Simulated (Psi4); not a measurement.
C₂H₆NO (SMILES CC([NH3+])=O), charge +1, singlet, at a GFN2-xTB geometry. Base run: Psi4 1.11 with B3LYP/3-21G.

Here is a job for Psi4.
```
memory 2 GB

molecule {
1 1
  O     0.41974200    1.33598813    0.18594172
  C    -0.05433820    0.28311540    0.03863750
  N     1.00959146   -0.91424379   -0.16218644
  C    -1.41945678   -0.23474152    0.00307779
  H     0.77324402   -1.74122776    0.39821567
  H    -2.11338732    0.59558687   -0.12576523
  H    -1.57243450   -0.96617115   -0.78766538
  H    -1.65640409   -0.71484187    0.95515845
  H     1.93981953   -0.56467732    0.10965851
  H     1.04685615   -1.18711072   -1.15212253
}

set basis 3-21g

energy('b3lyp')
print_variables()
```

Each row names what was changed in the base input (with any setting that the change needs).

```csv
change,ΔE vs base (eV),<S^2>,SCF cycles
base,0.00,0.000,9
reference = unrestricted,0.00,0.000,9
charge = 2; multiplicity = 2,(withheld),(withheld),11
charge = 1; multiplicity = 3,(withheld),(withheld),10
charge = 2; multiplicity = 4,23.61,3.757,13
charge = 0; multiplicity = 2,-3.48,0.752,11
charge = 3; multiplicity = 1,44.03,0.000,15
charge = 1; multiplicity = 5,15.56,6.006,13
```

What belongs in the gaps?


- charge = 2; multiplicity = 2, ΔE vs base (eV): 17.11
- charge = 2; multiplicity = 2, <S^2>: 0.759
- charge = 1; multiplicity = 3, ΔE vs base (eV): 5.04
- charge = 1; multiplicity = 3, <S^2>: 2.005

Open shells are given as the SCF converged; they aren't shown to be the lowest states, and a large step between rows can be another state.

All states are at the same geometry, so the differences are vertical. Another spin state of an ion may lie lower. Anions depend strongly on diffuse functions, and one that lies above the neutral species isn't bound at this level. A row whose <S^2> is well above S(S+1) is a mixture of spin states.
